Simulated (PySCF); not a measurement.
# pyridine: bond dissociation enthalpies at several levels

Structure: `c1ccncc1` (C5H5N). Non-hydrogen atoms are numbered in `[cH:1]1[cH:2][cH:3][n:4][cH:5][cH:6]1`. These are map numbers, not IUPAC locants.

All levels share the PBE0-D3(BJ)/def2-SVP structures and the GFN2-xTB thermal terms; only the single-point energies (PySCF) change. Values are bond dissociation enthalpies (298 K, kJ/mol).

```
                          level  C3–H  C1–H  C2–H
                 OPBE/def2-TZVP   426   444   449
                HSE06/def2-TZVP   431   450   456
            PBE0-D3(BJ)/cc-pVDZ   433   452   458
        PBE0-D3(BJ)/aug-cc-pVDZ   433   451   457
          PBE0-D3(BJ)/def2-TZVP   434   453   459
        PBE0-D3(BJ)/ma-def2-SVP   435   455   462
            PBE0-D3(BJ)/pcseg-1   437   456   462
            PBE0-D3(BJ)/6-31+G*   437   455   461
             PBE0-D3(BJ)/6-31G*   438   456   462
TPSSh-D3(BJ)/def2-TZVP (grid 3)   440   458   463
              PBE0-D3(BJ)/6-31G   445   462   467
ωB97M-D3(BJ)/def2-TZVP (grid 3)   450   471   478
                  LDA/def2-TZVP   469   492   498
```

The widest spread is that of C2–H: 49 kJ/mol, from 449 to 498.

Known limits: the order of C1–H and C2–H is undecided: the gaps lie inside the method's error (some 10 kJ/mol, one structure a species).

Timing: 13 timed runs behind this (inputs of 11 atoms) took 11 s to 3.1 min of wall time each (median 55 s), on one thread of Arm Neoverse V2. The hosts were shared with other jobs.
